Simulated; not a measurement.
The input, for the program:

```yaml
crystal:
  periodic: [false, false, false]
  atoms:
    - {symbol: C, position_ang: [0.000000, 0.000000, 0.000000]}
    - {symbol: F, position_ang: [0.000000, 0.000000, 1.471000]}
basis:
  gaussian: {orbitals: 6-31G, point_charges: [{charge: 0.50, position_ang: [2.736, -0.094, -0.351]}]}
total_charge: 1
magnetization: {spin_polarized: true, initial_magnetization: 2}
hamiltonian: {xc: hf}
output: {forces: true, orbitals: {seedname: orbitals}}
```

```sh
$ dft run in.yaml --threads 1 --pin off --events-out ev --progress --plain --max-ram 2393MiB
```

The program prints:

```
202 factors; integrals over basis functions are off by at most 1.9e-4 eV
mean field evaluation 1: about -3707.9210 eV, gradient 4.0e1 eV
mean field evaluation 2: about -3707.9353 eV, gradient 4.0e1 eV
mean field evaluation 4: about -3715.0985 eV, gradient 4.0e0 eV
mean field evaluation 8: about -3715.3926 eV, gradient 2.8e-1 eV
mean field evaluation 16: about -3715.3971 eV, gradient 1.7e-5 eV
mean field evaluation 32: about -3715.2581 eV, gradient 1.5e-1 eV
mean field evaluation 64: about -3714.2366 eV, gradient 8.3e-2 eV
mean field evaluation 96: about -3714.4386 eV, gradient 3.7e-1 eV
mean field evaluation 128: about -3709.6195 eV, gradient 7.2e0 eV
mean field evaluation 160: about -3707.5916 eV, gradient 3.4e0 eV
mean field -3715.39713007 eV, -136.5383261435 hartree, gradient 8.2e-6 eV, S^2 2.046901; 4 other end points of the search recorded, 0 dependent functions left out
the calculation of the forces begins
reference -3715.39713007 eV, -136.5383261435 hartree; 8, 6 occupied and 10, 12 virtual orbitals, 202 factors
Total energy: -3715.39713007 eV, -136.5383261435 hartree
Atom 0 at     0.000000     0.000000     0.000000 Å, force    -0.837017     0.028757     2.692423 eV/Å
Atom 1 at     0.000000     0.000000     1.471000 Å, force     0.020304    -0.000697    -2.598562 eV/Å
Dipole moment:    -0.043174     0.001483    -0.833783 e Å
```

Forces (eV/Å):
```
C   -0.837  0.029  2.692
F    0.020 -0.001 -2.599
```

Ran on 1 thread of Arm Neoverse V1, shared host: 0.21 s wall, 0.13 GiB peak host memory.
